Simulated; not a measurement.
A made-up structure of CH2OS2, closed shell:

C1  (-0.297, 0.434, -0.054)
O2  (-0.070, -0.338, 1.116)
S3  (1.145, -1.321, 0.472)
S4  (0.180, -0.807, -1.320)
H5  (0.383, 1.292, -0.093)
H6  (-0.352, -0.361, 2.044)
(Å)

It is relaxed with PBE-D4/def2-SVP and then PBE0-D4/def2-TZVP. Atoms count as bonded within 1.22 times the sum of their covalent radii (H–H: 0.88 Å). The end point is not checked to be a true minimum.

Question: Does its bonding change? (A judgement: the text doesn't fix the answer.)

Answer: The calculation gives: Yes. Formed: none; broken: S3–S4.

Where it ends: The first stage lowers the energy by 3.44 eV in 17 steps. It ends as CH₂OS₂ ([S][CH][OH][S]):
```xyz
6
angstrom
C -0.0809 0.2865 -0.1965
O 0.2873 -0.3797 0.9622
S 1.0514 -2.0103 1.1691
S 0.1290 -0.3259 -1.6380
H -0.5130 1.2493 0.0739
H 0.1153 0.0788 1.7958
```

Labels in which every atom is bracketed show which atoms are joined, not bond orders.

For scale, one of the runs: PBE0-D4/def2-TZVP relaxation, 148 basis functions, launched by `dft run in.yaml --threads 2 --pin off --events-out ev --progress --plain --max-ram 4352MiB`. Hardware: 2 CPU threads of an Intel Xeon Platinum 8259CL, shared host. Wall time about 25 s.
